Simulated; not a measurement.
## Energy profile

The step: C₂H₄Cl₂ (CC(Cl)Cl) → C₂H₃Cl (C=CCl) + HCl; bonds formed: Cl1–H8; bonds broken: Cl1–C2, C5–H8 (atoms numbered as in the saddle structure below).

Cl1  (-1.678, -0.484, 1.505)
C2  (-0.297, 0.065, -0.707)
H3  (-0.830, -0.807, -1.062)
Cl4  (-0.890, 1.521, -1.261)
C5  (0.829, -0.023, 0.123)
H6  (1.425, 0.874, 0.253)
H7  (1.366, -0.967, 0.072)
H8  (0.073, -0.179, 1.078)
(Å)

Electronic energies by CCSD(T) at an estimated basis limit (MP2 extrapolated from triple and quadruple zeta, plus CCSD(T) − MP2 in triple zeta), on PBE0-D4/def2-TZVP structures; C2H4Cl2, closed shell; no counterpoise correction. Program: an electronic-structure code. Basis: def2-TZVPP and def2-QZVPP. Cores are frozen in the correlated methods. Extrapolation: Hartree–Fock as exp(−7.88 √X), correlation as X^−2.97.

(1) Give the profile in kJ/mol, counted from the start structure. (An estimate is asked for; the value comes from the calculation.)

No T1 diagnostic of these runs exceeds 0.028. The T1 diagnostic is large here, which may signal multireference character or strong orbital relaxation, so CCSD(T) is less sure.

## Answers

(1) The calculation gives:
```json
{"point": "start structure", "kJ/mol": "0.0"}
{"point": "saddle", "kJ/mol": "253.7"}
{"point": "end structure", "kJ/mol": "72.1"}
{"point": "separated: HCl (Cl1, H8; singlet) + C2H3Cl (linked as [CH2][CH][Cl]; C2, H3, Cl4, C5, H6, H7; singlet)", "kJ/mol": "81.4"}
```

For scale, one of the runs: CCSD(T)/def2-TZVPP, 202 basis functions, launched by `dft run in.yaml --threads 4 --pin off --events-out ev --progress --plain --max-ram 9574MiB`. Time: 28 s of wall clock on 4 CPU threads of a Oxide Virtual Turin-like; the host was shared. Peak host memory: 2.5 GiB.
